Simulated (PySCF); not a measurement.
# C2Si: wB97X-V/STO-6G

Aim: the energy change on altering one bond length of C2Si at wB97X-V/STO-6G, from 2 runs. The job is set up through a Python script.

The calculation is run with PySCF 2.14.0.

29 further runs of the same task are left out: 10 that didn't finish, 19 set aside as unsound or not needed.

**1. The molecule**

C2Si: 3 atoms, total charge 0, spin state singlet. Geometry: relaxed at GFN2-xTB.

Bond lengths: C1–C2 1.259 Å, C2–Si3 1.781 Å. Angles: C1–C2–Si3 180.0°.

**2. The energy at wB97X-V/STO-6G**

mol.xyz

```xyz
3
C2Si
C     -1.111830     0.737510    -0.522770
C     -0.135170     0.089220    -0.063600
Si     1.247000    -0.826740     0.586370
```

input.py

```python
from pyscf import gto, dft

system = gto.M(
    atom='mol.xyz',
    max_memory=1860,
    basis='sto-6g',
    verbose=3,
    spin=0,
    charge=0,
)

mf = dft.RKS(system)
mf.xc = 'wb97x-v'
mf.grids.level = 5
mf.nlcgrids.level = 1
mf.conv_tol = 1e-10
mf.kernel()
if not mf.converged:
    mf = mf.newton().run(mf.mo_coeff, mf.mo_occ)

energy = mf.e_tot
print('E = %.10f Eh' % energy)
```

Started as:

```bash
$ OMP_NUM_THREADS=1 python input.py
```

What it wrote:

```text
converged SCF energy = -364.137816271331
E = -364.1378162713 Eh
```

Wall time 13 s (1 thread of Arm Neoverse V2, shared host); peak memory 0.19 GiB.

**3. The distorted shape**

input.xyz

```xyz
3

C     -1.388296     0.920723    -0.652779
C     -0.411636     0.272433    -0.193609
Si     1.247000    -0.826740     0.586370
```

input.py

```python
from pyscf import gto, dft

mol = gto.Mole()
mol.atom = 'input.xyz'
mol.verbose = 3
mol.basis = 'sto-6g'
mol.max_memory = 1860
mol.build()

ks = dft.RKS(mol, xc='wb97x-v')
ks.grids.level = 5
ks.nlcgrids.level = 1
ks.conv_tol = 1e-10
ks.kernel()
if not ks.converged:
    ks = ks.newton().run(ks.mo_coeff, ks.mo_occ)

etot = ks.e_tot
print('E(%s) = %.9f' % ('WB97X-V', etot))
```

Started as:

```bash
$ OMP_NUM_THREADS=1 python input.py
```

What it wrote:

```text
converged SCF energy = -364.043766362202
E(WB97X-V) = -364.043766362
```

Wall time 17 s (1 thread of Arm Neoverse V2, shared host); peak memory 0.2 GiB.

**4. Results**

Level: wB97X-V/STO-6G.

| quantity | value |
| --- | --- |
| first shape: total energy | -364.13782 Eh |
| first shape: dipole moment | 5.18 D |
| first shape: HOMO energy | -5.91 eV |
| first shape: LUMO energy | 2.49 eV |
| first shape: HOMO–LUMO gap | 8.40 eV |
| distorted shape: total energy | -364.04377 Eh |
| distorted shape: dipole moment | 7.27 D |
| distorted shape: HOMO energy | -4.98 eV |
| distorted shape: LUMO energy | 1.69 eV |
| distorted shape: HOMO–LUMO gap | 6.67 eV |
| energy change with the C2–Si3 bond stretched from 1.781 to 2.137 Å | 2.559 eV |

In words: With the C2–Si3 bond stretched from 1.781 to 2.137 Å the energy rises by 2.56 eV (59 kcal/mol). The first shape isn't relaxed at this level, so the change isn't measured from a minimum. The minimal basis adds a large error of its own.
